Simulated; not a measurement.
Program: an electronic-structure code.

Input file:

```yaml
crystal:
  periodic: [false, false, false]
  atoms:
    - { symbol: B, position_ang: [-0.752603, -0.867498, -0.314877] }
    - { symbol: Si, position_ang: [0.261525, 0.78426, 0.104682] }
    - { symbol: S, position_ang: [0.83334, -1.50438, 0.280651] }
    - { symbol: H, position_ang: [-1.746212, -1.373035, -0.704775] }
    - { symbol: H, position_ang: [1.168824, 1.470181, -0.869451] }
    - { symbol: H, position_ang: [0.277225, 1.426372, 1.45747] }
basis:
  gaussian: { orbitals: "6-31G" }
hamiltonian:
  xc: r2scan
  dispersion: d4
neb:
  order_check: false
  images: 5
  f_tol: 0.03
  max_iterations: 8
  final_atoms:
    - { symbol: B, position_ang: [-0.752603, -0.867498, -0.314877] }
    - { symbol: Si, position_ang: [0.261525, 0.78426, 0.104682] }
    - { symbol: S, position_ang: [0.83334, -1.50438, 0.280651] }
    - { symbol: H, position_ang: [-1.746212, -1.373035, -0.704775] }
    - { symbol: H, position_ang: [1.168824, 1.470181, -0.869451] }
    - { symbol: H, position_ang: [0.277225, 1.426372, 1.45747] }
  initial_path: idpp
```

Run as:

```bash
$ dft run input.yaml --threads 1 --pin off --max-ram 2048MiB --backend cpu --events-out ev --progress --plain --runs-dir out
```

**Question.** What happens when this is run?

**Answer.** The program refused the input.

```
Error: invalid value for `neb.final_atoms`: is identical to crystal.atoms — the two endpoints must differ for a path to exist
```

Run time: the r2SCAN-D4/6-31G path search behind this (6 atoms in its input) lasted 0.02 s of wall time on one thread of Arm Neoverse V2. The host was shared with other jobs. The program was a development build.
